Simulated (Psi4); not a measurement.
# Si2NH6 (SMILES N[SiH][SiH3]): UMP2/aug-pcseg-2 (density fitting, density fitting for correlation, sweep point 3)

What is the vertical electron affinity of Si2NH6 at UMP2/aug-pcseg-2 (density fitting, density fitting for correlation, sweep point 3)? 

The results are computed with Psi4 1.11.

### 1 The system as given

The species is Si2NH6 (9 atoms), meant as a doublet with charge 0. As SMILES, `N[SiH][SiH3]`. The shape is that of a PBE0-D4/def2-TZVP optimisation. This is one conformer, not always the lowest.

Bond lengths: N1–Si2 1.725 Å, Si2–Si3 2.338 Å, N1–H4 1.007 Å, N1–H5 1.007 Å, Si2–H6 1.494 Å, Si3–H7 1.491 Å, Si3–H8 1.490 Å, Si3–H9 1.488 Å. Some angles: N1–Si2–Si3 110.8°, N1–Si2–H6 105.7°, Si3–Si2–H6 112.7°, Si2–N1–H4 121.0°, Si2–N1–H5 120.5°, Si2–Si3–H7 114.8°, Si2–Si3–H8 108.4°, Si2–Si3–H9 108.6°, H4–N1–H5 111.4°, H7–Si3–H8 107.8°.

### 2 The energy at UMP2/aug-pcseg-2 (density fitting, density fitting for correlation, sweep point 3)

Input file h6nsi2.dat:

```
memory 1600 MB

molecule system {
  0 2
  N     -0.800100     0.840300    -1.401300
  Si    -0.412600     0.902100     0.278900
  Si     0.627800    -1.077000     0.962500
  H     -1.356700     0.089900    -1.777700
  H     -0.920900     1.689300    -1.930000
  H      0.461600     2.102100     0.448200
  H      1.938500    -1.353900     0.307200
  H     -0.282400    -2.217000     0.659800
  H      0.833300    -1.021900     2.435300
  symmetry c1
}

set basis aug-pcseg-2
set reference uhf
set puream true
set scf_type df
set num_frozen_docc 11
set maxiter 100

E, wfn = energy('mp2', return_wfn=True)
print_variables()
```

Launch:

```
$ psi4 -n 1 h6nsi2.dat h6nsi2.out
```

h6nsi2.out:

```text
Psi4 1.11 release

   => Loading Basis Set <=

    Name: AUG-PCSEG-2
    Role: ORBITAL
    Keyword: BASIS

         ---------------------------------------------------------
                                   SCF
                              UHF Reference
                        1 Threads,   1525 MiB Core
         ---------------------------------------------------------

  ==> Geometry <==

    Molecular point group: c1
    Full point group: C1

    Geometry (in Angstrom), charge = 0, multiplicity = 2:

       Center              X                  Y                   Z               Mass
    ------------   -----------------  -----------------  -----------------  -----------------
         N           -0.740832555944     0.759296880870    -1.601973530887    14.003074004430
         SI          -0.353332555944     0.821096880870     0.078226469113    27.976926534650
         SI           0.687067444056    -1.158003119130     0.761826469113    27.976926534650
         H           -1.297432555944     0.008896880870    -1.978373530887     1.007825032230
         H           -0.861632555944     1.608296880870    -2.130673530887     1.007825032230
         H            0.520867444056     2.021096880870     0.247526469113     1.007825032230
         H            1.997767444056    -1.434903119130     0.106526469113     1.007825032230
         H           -0.223132555944    -2.298003119130     0.459126469113     1.007825032230
         H            0.892567444056    -1.102903119130     2.234626469113     1.007825032230

  Running in c1 symmetry.

  Rotational constants: A =      0.55017  B =      0.11088  C =      0.09730 [cm^-1]
  Rotational constants: A =  16493.80444  B =   3324.15212  C =   2917.10839 [MHz]
  Nuclear repulsion =  142.943163932594928

  Charge       = 0
  Multiplicity = 2
  Electrons    = 41
  Nalpha       = 21
  Nbeta        = 20

  ==> Algorithm <==

  SCF Algorithm Type is DF.
  DIIS enabled.
  MOM disabled.
  Fractional occupation disabled.
  Guess Type is SAD.
  Energy threshold   = 1.00e-08
  Density threshold  = 1.00e-08
  Integral threshold = 1.00e-12

  ==> Primary Basis <==

  Basis Set: AUG-PCSEG-2
    Blend: AUG-PCSEG-2
    Number of shells: 100
    Number of basis functions: 284
    Number of Cartesian functions: 323
    Spherical Harmonics?: true
    Max angular momentum: 3

   => Loading Basis Set <=

    Name: (AUG-PCSEG-2 AUX)
    Role: JKFIT
    Keyword: DF_BASIS_SCF

  ==> Integral Setup <==

  DFHelper Memory: AOs need 0.275 GiB; user supplied 1.118 GiB.
  SCF_SUBTYPE=INCORE selected. In-core MEM_DF algorithm will be used.
  Using in-core AOs.

  ==> MemDFJK: Density-Fitted J/K Matrices <==

    J tasked:                   Yes
    K tasked:                   Yes
    wK tasked:                   No
    Memory [MiB]:              1144
    Algorithm:                 Core
    Schwarz Cutoff:           1E-12
    Mask sparsity (%):       3.0029
    Fitting Condition:        1E-10

   => Auxiliary Basis Set <=

  Basis Set: (AUG-PCSEG-2 AUX)
    Blend: DEF2-UNIVERSAL-JKFIT
    Number of shells: 137
    Number of basis functions: 441
    Number of Cartesian functions: 523
    Spherical Harmonics?: true
    Max angular momentum: 4

  Minimum eigenvalue in the overlap matrix is 2.5701585025E-05.
  Reciprocal condition number of the overlap matrix is 1.9570481218E-06.
    Using symmetric orthogonalization.

  ==> Pre-Iterations <==

  SCF Guess: Superposition of Atomic Densities via on-the-fly atomic UHF (no occupation information).

   -------------------------
    Irrep   Nso     Nmo
   -------------------------
     A        284     284
   -------------------------
    Total     284     284
   -------------------------

  ==> Iterations <==

                           Total Energy        Delta E     RMS |[F,P]|

   @DF-UHF iter SAD:  -634.97762274163529   -6.34978e+02   0.00000e+00
   @DF-UHF iter   1:  -635.68752679318993   -7.09904e-01   1.75689e-03 ADIIS/DIIS
   @DF-UHF iter   2:  -635.79125811928554   -1.03731e-01   1.01948e-03 ADIIS/DIIS
   @DF-UHF iter   3:  -635.82954617657219   -3.82881e-02   1.80365e-04 ADIIS/DIIS
   @DF-UHF iter   4:  -635.83323765253942   -3.69148e-03   4.95722e-05 DIIS
   @DF-UHF iter   5:  -635.83359509270599   -3.57440e-04   1.72442e-05 DIIS
   @DF-UHF iter   6:  -635.83365727462183   -6.21819e-05   6.35532e-06 DIIS
   @DF-UHF iter   7:  -635.83366680693052   -9.53231e-06   2.39902e-06 DIIS
   @DF-UHF iter   8:  -635.83366807431298   -1.26738e-06   9.57934e-07 DIIS
   @DF-UHF iter   9:  -635.83366829368447   -2.19371e-07   3.73022e-07 DIIS
   @DF-UHF iter  10:  -635.83366832703427   -3.33498e-08   1.37141e-07 DIIS
   @DF-UHF iter  11:  -635.83366833117623   -4.14195e-09   5.27172e-08 DIIS
   @DF-UHF iter  12:  -635.83366833171726   -5.41036e-10   2.25918e-08 DIIS
   @DF-UHF iter  13:  -635.83366833182492   -1.07661e-10   9.45884e-09 DIIS
  Energy and wave function converged.

  ==> Post-Iterations <==

   @Spin Contamination Metric:   1.100990360E-02
   @S^2 Expected:                7.500000000E-01
   @S^2 Observed:                7.610099036E-01
   @S   Expected:                5.000000000E-01
   @S   Observed:                5.000000000E-01

    Orbital Energies [Eh]
    ---------------------

    Alpha Occupied:

       1A    -68.722972     2A    -68.708077     3A    -15.544892
       4A     -6.116551     5A     -6.104141     6A     -4.229413
       7A     -4.221035     8A     -4.220618     9A     -4.211951
      10A     -4.211079    11A     -4.210640    12A     -1.149566
      13A     -0.748899    14A     -0.680635    15A     -0.664814
      16A     -0.538945    17A     -0.487750    18A     -0.478718
      19A     -0.463895    20A     -0.421025    21A     -0.292211

    Alpha Virtual:

      22A      0.022588    23A      0.030592    24A      0.034734
      25A      0.038167    26A      0.047354    27A      0.050604
      28A      0.052983    29A      0.055263    30A      0.062032
      31A      0.072913    32A      0.076584    33A      0.081760
      34A      0.096946    35A      0.108696    36A      0.112573
      37A      0.114910    38A      0.122575    39A      0.129696
      40A      0.135420    41A      0.143184    42A      0.148938
      43A      0.157663    44A      0.160447    45A      0.170461
      46A      0.177693    47A      0.179912    48A      0.186926
      49A      0.190213    50A      0.192794    51A      0.196247
      52A      0.206851    53A      0.212177    54A      0.216160
      55A      0.217245    56A      0.226477    57A      0.228874
      58A      0.235713    59A      0.237426    60A      0.244761
      61A      0.252308    62A      0.261066    63A      0.273606
      64A      0.276504    65A      0.280584    66A      0.284564
      67A      0.286696    68A      0.297260    69A      0.301932
      70A      0.309783    71A      0.312809    72A      0.314419
      73A      0.328745    74A      0.335012    75A      0.347425
      76A      0.350834    77A      0.355489    78A      0.361516
      79A      0.372727    80A      0.383978    81A      0.389360
      82A      0.392097    83A      0.398344    84A      0.411350
      85A      0.414547    86A      0.421267    87A      0.425745
      88A      0.434425    89A      0.445127    90A      0.446835
      91A      0.453922    92A      0.460552    93A      0.466794
      94A      0.473140    95A      0.476916    96A      0.480152
      97A      0.481890    98A      0.484954    99A      0.489812
     100A      0.494833   101A      0.499857   102A      0.505553
[... 48 lines of this table left out ...]
     247A      4.844317   248A      4.865450   249A      4.874153
     250A      4.882197   251A      4.891031   252A      4.923089
     253A      4.925494   254A      4.986863   255A      4.998885
     256A      5.004664   257A      5.020394   258A      5.071695
     259A      5.083293   260A      5.105379   261A      5.117763
     262A      5.228099   263A      5.245109   264A      5.245606
     265A      5.337978   266A      5.519630   267A      5.528500
     268A      5.549010   269A      5.584644   270A      5.589825
     271A      5.619781   272A      5.748902   273A      5.803006
     274A      6.082994   275A      6.127115   276A      6.143259
     277A      6.247272   278A      6.368074   279A      6.760742
     280A      6.918172   281A      7.145218   282A      7.404978
     283A     15.586204   284A     15.841153

    Beta Occupied:

       1A    -68.717968     2A    -68.707459     3A    -15.539478
       4A     -6.109121     5A     -6.103140     6A     -4.218050
       7A     -4.217968     8A     -4.210649     9A     -4.210510
      10A     -4.209828    11A     -4.209547    12A     -1.135012
      13A     -0.730929    14A     -0.671355    15A     -0.656925
      16A     -0.521332    17A     -0.478943    18A     -0.477671
      19A     -0.420189    20A     -0.402198

    Beta Virtual:

      21A      0.020794    22A      0.030641    23A      0.034066
      24A      0.035988    25A      0.047263    26A      0.048980
      27A      0.051865    28A      0.056085    29A      0.057488
      30A      0.070216    31A      0.073408    32A      0.076778
      33A      0.082203    34A      0.101456    35A      0.110007
      36A      0.114798    37A      0.119552    38A      0.125006
      39A      0.132722    40A      0.144813    41A      0.150403
      42A      0.152452    43A      0.163647    44A      0.167412
      45A      0.171933    46A      0.180837    47A      0.185095
      48A      0.189325    49A      0.193382    50A      0.195467
      51A      0.201925    52A      0.208164    53A      0.214455
      54A      0.218058    55A      0.218969    56A      0.227297
      57A      0.236223    58A      0.237634    59A      0.241381
      60A      0.246699    61A      0.253906    62A      0.265323
      63A      0.275101    64A      0.279472    65A      0.282406
      66A      0.287691    67A      0.290189    68A      0.301592
      69A      0.305587    70A      0.314552    71A      0.317041
      72A      0.322243    73A      0.333289    74A      0.336540
      75A      0.350119    76A      0.353432    77A      0.359801
      78A      0.370952    79A      0.376007    80A      0.388760
      81A      0.395045    82A      0.401198    83A      0.402580
      84A      0.416926    85A      0.419942    86A      0.426471
      87A      0.428490    88A      0.436441    89A      0.448226
      90A      0.449286    91A      0.455920    92A      0.462995
      93A      0.470092    94A      0.477355    95A      0.480535
      96A      0.482145    97A      0.483231    98A      0.487959
      99A      0.491048   100A      0.496200   101A      0.504653
[... 48 lines of this table left out ...]
     246A      4.777808   247A      4.846007   248A      4.866153
     249A      4.874445   250A      4.883666   251A      4.892176
     252A      4.925279   253A      4.927326   254A      4.987898
     255A      5.000578   256A      5.004882   257A      5.021773
     258A      5.072420   259A      5.084564   260A      5.105905
     261A      5.119908   262A      5.229732   263A      5.245686
     264A      5.245964   265A      5.338320   266A      5.520529
     267A      5.529073   268A      5.549622   269A      5.584871
     270A      5.591122   271A      5.620905   272A      5.756728
     273A      5.808968   274A      6.085135   275A      6.127910
     276A      6.146419   277A      6.253221   278A      6.372052
     279A      6.764969   280A      6.918995   281A      7.147053
     282A      7.406057   283A     15.591201   284A     15.845129

    Final Occupation by Irrep:
              A
    DOCC [    20 ]
    SOCC [     1 ]
    NA   [    21 ]
    NB   [    20 ]

  @DF-UHF Final Energy:  -635.83366833182492

   => Energetics <=

    Nuclear Repulsion Energy =            142.9431639325949277
    One-Electron Energy =               -1165.1775651615455445
    Two-Electron Energy =                 386.4007328971256925
    Total Energy =                       -635.8336683318250380

  UHF NO Occupations:
  HONO-2 :   19  A 1.9988533
  HONO-1 :   20  A 1.9961210
  HONO-0 :   21  A 1.0000000
  LUNO+0 :   22  A 0.0038790
  LUNO+1 :   23  A 0.0011467
  LUNO+2 :   24  A 0.0002286
  LUNO+3 :   25  A 0.0001123

Computation Completed

Properties will be evaluated at   0.000000,   0.000000,   0.000000 [a0]

Properties computed using the SCF density matrix

 Multipole Moments:

 ------------------------------------------------------------------------------------
     Multipole            Electronic (a.u.)      Nuclear  (a.u.)        Total (a.u.)
 ------------------------------------------------------------------------------------

 L = 1.  Multiply by 2.5417464519 to convert [e a0] to [Debye]
 Dipole X            :         -1.3122769            0.9740881           -0.3381889
 Dipole Y            :          1.2728460           -1.1321876            0.1406584
 Dipole Z            :          0.5078721           -0.9719141           -0.4640419
 Magnitude           :                                                    0.5911780

 ------------------------------------------------------------------------------------

	total time  =          5 seconds =       0.08 minutes

  //>>>>>>>>>>>>>>>>>>>>>>>>>>>>>>>>>>>//
  //               DFMP2               //
  //<<<<<<<<<<<<<<<<<<<<<<<<<<<<<<<<<<<//

   => Loading Basis Set <=

    Name: (AUG-PCSEG-2 AUX)
    Role: RIFIT
    Keyword: DF_BASIS_MP2

	 --------------------------------------------------------
	                          DF-MP2
	      2nd-Order Density-Fitted Moller-Plesset Theory
	              UMP2 Wavefunction,   1 Threads

	 --------------------------------------------------------

	 --------------------------------------------------------
	                 NBF =   284, NAUX =   604
	 --------------------------------------------------------
	   CLASS    FOCC     OCC    AOCC    AVIR     VIR    FVIR
	   ALPHA      11      21      10     263     263       0
	    BETA      11      20       9     264     264       0
	 --------------------------------------------------------

	-----------------------------------------------------------
	 ==================> DF-MP2 Energies <====================
	-----------------------------------------------------------
	 Reference Energy          =    -635.8336683318249243 [Eh]
	 Singles Energy            =      -0.0000000000000000 [Eh]
	 Same-Spin Energy          =      -0.0886348413115084 [Eh]
	 Opposite-Spin Energy      =      -0.3592920929173121 [Eh]
	 Correlation Energy        =      -0.4479269342288205 [Eh]
	 Total Energy              =    -636.2815952660537278 [Eh]
	-----------------------------------------------------------
	 ================> DF-SCS-MP2 Energies <==================
	-----------------------------------------------------------
	 SCS Same-Spin Scale       =       0.3333333333333333 [-]
	 SCS Opposite-Spin Scale   =       1.2000000000000000 [-]
	 SCS Same-Spin Energy      =      -0.0295449471038361 [Eh]
	 SCS Opposite-Spin Energy  =      -0.4311505115007745 [Eh]
	 SCS Correlation Energy    =      -0.4606954586046107 [Eh]
	 SCS Total Energy          =    -636.2943637904295429 [Eh]
	-----------------------------------------------------------

	total time  =          1 seconds =       0.02 minutes

  Variable Map:
  ----------------------------------------------------------------------------
  "CURRENT CORRELATION ENERGY"           =>      -0.447926934229
  "CURRENT ENERGY"                       =>    -636.281595266054
  "CURRENT REFERENCE ENERGY"             =>    -635.833668331825
  "CUSTOM SCS-MP2 CORRELATION ENERGY"    =>      -0.460695458605
  "CUSTOM SCS-MP2 TOTAL ENERGY"          =>    -636.294363790430
  "DD SOLVATION ENERGY"                  =>       0.000000000000
  "HF KINETIC ENERGY"                    =>     637.442719145879
  "HF POTENTIAL ENERGY"                  =>   -1273.276387477704
  "HF TOTAL ENERGY"                      =>    -635.833668331825
  "HF VIRIAL RATIO"                      =>       1.997475771915
  "MP2 CORRELATION ENERGY"               =>      -0.447926934229
  "MP2 DOUBLES ENERGY"                   =>      -0.447926934229
  "MP2 OPPOSITE-SPIN CORRELATION ENERGY" =>      -0.359292092917
  "MP2 SAME-SPIN CORRELATION ENERGY"     =>      -0.088634841312
  "MP2 SINGLES ENERGY"                   =>      -0.000000000000
  "MP2 TOTAL ENERGY"                     =>    -636.281595266054
  "NUCLEAR REPULSION ENERGY"             =>     142.943163932595
  "ONE-ELECTRON ENERGY"                  =>   -1165.177565161546
  "PCM POLARIZATION ENERGY"              =>       0.000000000000
  "PE ENERGY"                            =>       0.000000000000
  "SCF ITERATION ENERGY"                 =>    -635.833668331825
  "SCF ITERATIONS"                       =>      13.000000000000
  "SCF TOTAL ENERGY"                     =>    -635.833668331825
  "SCS-MP2 CORRELATION ENERGY"           =>      -0.460695458605
  "SCS-MP2 TOTAL ENERGY"                 =>    -636.294363790430
  "TWO-ELECTRON ENERGY"                  =>     386.400732897126

  Array Variable Map:
  ----------------------------------------------------------------------------
  "CURRENT DIPOLE"                       =>      -0.338188858113 ... -0.464041919751 1 by 3
  "SCF DIPOLE"                           =>      -0.338188858113 ... -0.464041919751 1 by 3
  "SCF TOTAL ENERGIES"                   =>    -634.977622741635 ... -635.833668331825 1 by 14

    Psi4 run time: 0:00:06.45
```

It took 7.5 s on 1 thread of Intel Xeon 6975P-C (Granite Rapids), shared host; peak memory 0.62 GiB.

(Part 1 of 2 ends here.)
